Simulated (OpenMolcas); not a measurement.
# CH3O (hydroxymethyl radical): UHF/pcseg-1 (Cholesky decomposition)

Aim: the energy change on altering one bond length of CH3O (hydroxymethyl radical) at UHF/pcseg-1 (Cholesky decomposition), from 2 runs. 

The results are computed with OpenMolcas 26.06.

## (1) The structure to begin with

CH3O has 5 atoms, charge 0, and is taken as a doublet. SMILES: `[CH2]O`. The coordinates come from a PBE0-D4/def2-TZVP relaxation. This is one conformer, not always the lowest.

Bond lengths: C1–O2 1.357 Å, C1–H3 1.080 Å, C1–H4 1.084 Å, O2–H5 0.960 Å. Angles: C1–O2–H5 109.6°, O2–C1–H3 113.9°, O2–C1–H4 119.2°, H3–C1–H4 121.2°.

## (2) The energy at UHF/pcseg-1 (Cholesky decomposition)

job.inp reads:

```
* CH3O Hartree-Fock

&GATEWAY
 BasLib = $CurrDir
 Coord
 5
 angstrom
 C       -0.327200      -0.313600       0.020200
 O        0.269400       0.900700       0.120200
 H       -1.375200      -0.266500      -0.236200
 H        0.274300      -1.179600      -0.230000
 H        1.208500       0.785300       0.284400
 Basis = pcseg-1
 Group = NoSym

&SEWARD
 Medium

&SCF
 UHF
 Spin = 2
 PrOrbitals = 0
```

The basis set pcseg-1 is read from a file made from the Basis Set Exchange's data (not shown).

On the command line:

```sh
$ export MOLCAS_MEM=1860
$ pymolcas job.inp > job.log
```

Log:

```text
--- Start Module: gateway ---
[...]
--- Stop Module: gateway /rc=_RC_ALL_IS_WELL_ ---
--- Start Module: seward ---
[...]
      Basis functions           43
--- Stop Module: seward /rc=_RC_ALL_IS_WELL_ ---
--- Start Module: scf ---
[...]
       Convergence after  13 Iterations
[...]
::    Total SCF energy                               -114.3849843604
[...]
      Total spin, S                                     0.5049995069
[...]
      Total electronic charge=   17.000000
      Total            charge=   -0.000000
[...]
      Dipole Moment (debye):
      Origin of the operator (angstrom)=    0.0158    0.3217    0.0639
                   X=  1.1961E+00               Y= -1.2562E+00               Z= -1.6826E-01           Total=  1.7427E+00
      Quadrupole Moment (debye*angstrom):
[...]
--- Stop Module: scf /rc=_RC_ALL_IS_WELL_ ---
[...]
```

It took 2.2 s on 1 thread of Arm Neoverse V1, shared host; peak memory 0.16 GiB.

## (3) The distorted shape, same level

job.input reads:

```
* CH3O Hartree-Fock
&GATEWAY
BasLib
$CurrDir
Coord
5
angstrom
C       -0.387324      -0.227037       0.045209
O        0.209276       0.987263       0.145209
H       -1.435324      -0.179937      -0.211191
H        0.274300      -1.179600      -0.230000
H        1.148376       0.871863       0.309409
Basis
pcseg-1
Group
NoSym
&SEWARD
Medium
&SCF
UHF
Spin
2
PrOrbitals
0
```

The basis set pcseg-1 is read from a file made from the Basis Set Exchange's data (not shown).

On the command line:

```sh
$ export MOLCAS_MEM=1860
$ pymolcas job.input > job.log
```

Log:

```text
--- Start Module: gateway ---
[...]
--- Stop Module: gateway /rc=_RC_ALL_IS_WELL_ ---
--- Start Module: seward ---
[...]
      Basis functions           43
--- Stop Module: seward /rc=_RC_ALL_IS_WELL_ ---
--- Start Module: scf ---
[...]
       Convergence after  13 Iterations
[...]
::    Total SCF energy                               -114.3774653123
[...]
      Total spin, S                                     0.5056760878
[...]
      Total electronic charge=   17.000000
      Total            charge=   -0.000000
[...]
      Dipole Moment (debye):
      Origin of the operator (angstrom)=   -0.0423    0.4054    0.0881
                   X=  1.1622E+00               Y= -1.1869E+00               Z= -1.5194E-01           Total=  1.6681E+00
      Quadrupole Moment (debye*angstrom):
[...]
--- Stop Module: scf /rc=_RC_ALL_IS_WELL_ ---
[...]
```

Wall time 2.2 s (1 thread of Arm Neoverse V1, shared host); peak memory 0.16 GiB.

## (4) Outcome

Level: UHF/pcseg-1 (Cholesky decomposition).

| quantity | value |
| --- | --- |
| first shape: total energy | -114.38498 Eh |
| first shape: dipole moment | 1.74 D |
| first shape: HOMO energy (highest over α and β) | -9.07 eV |
| first shape: LUMO energy (lowest over α and β) | 4.26 eV |
| first shape: ⟨S²⟩ | 0.760 |
| distorted shape: total energy | -114.37747 Eh |
| distorted shape: dipole moment | 1.67 D |
| distorted shape: HOMO energy (highest over α and β) | -9.11 eV |
| distorted shape: LUMO energy (lowest over α and β) | 4.18 eV |
| distorted shape: ⟨S²⟩ | 0.761 |
| energy change with the C1–H4 bond stretched from 1.084 to 1.192 Å | 0.205 eV |

With the C1–H4 bond stretched from 1.084 to 1.192 Å the energy rises by 0.20 eV (4.7 kcal/mol). The first shape isn't relaxed at this level, so the change isn't measured from a minimum. Mulliken charges (distorted shape) run from -0.48 on O2 to +0.25 on H5.
